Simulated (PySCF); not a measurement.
Level of theory: r2SCAN-D4/def2-TZVP (PySCF). All species are isolated molecules in the gas phase. One relaxed conformer stands for a flexible species; it need not be the lowest. Delta-SCF ions had no search for a lower state. 

Reference species (SMILES): `C` (neutral, multiplicity 1).

* **vertical ionisation energy (Delta-SCF)**: 14.13 eV
* **HOMO**: -9.81 eV
* **HOMO–LUMO gap**: 11.78 eV

Changed species: `NCN` (2 of 4 NH2 replaced by H; the reference has 4 of 4 NH2 replaced by H).

Q: What does the change do to the vertical ionisation energy (Delta-SCF), HOMO and HOMO–LUMO gap?

A: the vertical ionisation energy (Delta-SCF) decreases by 5.19 eV, to 8.94 eV; the HOMO rises by 4.23 eV, to -5.58 eV; the HOMO–LUMO gap drops by 5.04 eV, to 6.74 eV.
